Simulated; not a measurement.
Input (B97M-V/def2-TZVPD):

Input:
```yaml
crystal:
  periodic: [false, false, false]
  atoms:
    - {symbol: C, position_ang: [-0.00000000, -0.00000000, -0.00000000]}
    - {symbol: H, position_ang: [0.00360111, 1.07859343, -0.02702022]}
    - {symbol: H, position_ang: [0.93257816, -0.54247981, 0.01097634]}
    - {symbol: H, position_ang: [-0.93617928, -0.53611362, 0.01604388]}
basis:
  gaussian:
    orbitals: def2-TZVPD
hamiltonian:
  xc: {name: B97M-V}
magnetization: {spin_polarized: true, initial_magnetization: 1}
output: {forces: true}
```

Output:

```
Functional definition: B97M-V
integrals: 0.01 GiB planned
327 factors; their error is unknown
mean field: 0.18 GiB planned
mean field evaluation 1: about -1081.4417 eV, gradient 2.4e1 eV
mean field evaluation 2: about -1080.3632 eV, gradient 2.7e1 eV
mean field evaluation 4: about -1084.3894 eV, gradient 8.8e-2 eV
mean field evaluation 8: about -1084.3775 eV, gradient 1.9e-3 eV
mean field -1084.37749918 eV, -39.8501380772 hartree, gradient 6.9e-5 eV, S^2 0.754743; 0 other end points of the search recorded, 0 dependent functions left out
the calculation of the forces begins
reference -1084.37754188 eV, -39.8501396464 hartree; 5, 4 occupied and 59, 60 virtual orbitals, 327 factors
Total energy: -1084.37754188 eV, -39.8501396464 hartree
Atom 0 at    -0.000000    -0.000000    -0.000000 Å, force    -0.000001    -0.000330     0.000008 eV/Å
Atom 1 at     0.003601     1.078593    -0.027020 Å, force    -0.000587    -0.175804     0.004404 eV/Å
Atom 2 at     0.932578    -0.542480     0.010976 Å, force    -0.151995     0.088585    -0.001793 eV/Å
Atom 3 at    -0.936179    -0.536114     0.016044 Å, force     0.152583     0.087548    -0.002619 eV/Å
Dipole moment:    -0.000000    -0.000000     0.000000 e Å
```
